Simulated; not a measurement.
We consider CdCl2 (R-3m, No. 166), described by PBE-D4 (plane waves, PAW).

Settings: plane-wave cutoff 500 eV, scalar-relativistic PAW data made under PBE.

Computed at the level's own relaxed cell.

**Question.** Give the computed equilibrium volume per atom, equilibrium lattice constant a and lattice parameter c.

**Answer.** 
* **equilibrium volume per atom**: 25.23 Å³/atom
* **equilibrium lattice constant a**: 3.859 Å
* **lattice parameter c**: 17.608 Å

Computed values are for the static lattice.
